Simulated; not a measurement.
Zinc-blende AgI (metastable phase) was calculated with r²SCAN-D4 (PAW).

Numerical settings: plane-wave cutoff 560 eV, 10×10×10 k mesh, Fermi–Dirac smearing 0.01 eV, no spin polarisation, scalar-relativistic PAW data made under PBE.

Pressure at four volumes; x = ln(V/34.930 Å³). One pressure is withheld.

| V (Å³/atom) | x | P (GPa) |
|---|---|---|
| 32.834 | -0.0619 | 2.253 |
| 34.930 | 0.0000 | -0.005 |
| 36.327 | 0.0392 | -1.100 |
| 37.026 | 0.0583 | ? |

Problem. Pass a parabola P(x) through the three rows shown, estimate the bulk modulus and its pressure derivative near zero pressure, and predict the withheld pressure.

Solution. Slopes between the rows: (-0.005 − (2.253))/(0.0000 − (-0.0619)) = -36.48 and (-1.100 − (-0.005))/(0.0392 − (0.0000)) = -27.93 GPa. Their difference over the span 0.1011 is c = 8.55/0.1011 = 84.6 GPa, so P(x) = 2.253 + (-36.48)(x − (-0.0619)) + 84.6 (x − (-0.0619))(x − (0.0000)). At the middle row B = −dP/dx = −[-36.48 + 84.6 × 0.0619] = 31.2 GPa, and B′ = dB/dP = 2c/B = 5.4. At x = 0.0583 the parabola gives -1.539 GPa; the run gives -1.553 GPa. The Birch–Murnaghan fit to the energies at all volumes has B0 = 31.0 GPa and B′ = 5.3.

Spin–orbit coupling is not included.

The program is a first-principles code.
